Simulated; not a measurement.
A made-up structure of C₂H₄OS, closed shell:

O1  (-1.152, 0.947, 0.611)
C2  (-0.611, -0.152, -0.008)
C3  (0.782, -0.171, -0.486)
S4  (0.474, -1.279, 0.919)
H5  (-1.322, 0.002, 0.763)
H6  (-1.365, -0.646, -0.611)
H7  (1.007, -0.661, -1.428)
H8  (1.392, 0.701, -0.271)
(Å)

It is relaxed with PBE-D4/def2-SVP and then PBE0-D4/def2-TZVP. Atoms count as bonded within 1.22 times the sum of their covalent radii (H–H: 0.88 Å). The end point is not checked to be a true minimum.

Question: Does its bonding change? (Judge from chemistry; the calculation decides.)

Answer: Computed: Yes. Formed: none; broken: C2–H5.

Where it ends: The first stage lowers the energy by 3.57 eV in 11 steps. It ends as C₂H₄OS (OC1CS1):
O1  (-1.064, 0.799, 0.589)
C2  (-0.560, -0.293, -0.074)
C3  (0.830, -0.184, -0.528)
S4  (0.598, -1.416, 0.779)
H5  (-1.781, 0.514, 1.162)
H6  (-1.268, -0.819, -0.710)
H7  (1.094, -0.575, -1.504)
H8  (1.357, 0.714, -0.224)
(Å)

For scale, one of the runs: PBE0-D4/def2-TZVP relaxation, 154 basis functions, launched by `dft run in.yaml --threads 2 --pin off --events-out ev --progress --plain --max-ram 4352MiB`. The run took about 26 s on 2 CPU threads of an Arm Neoverse V2 (shared host).
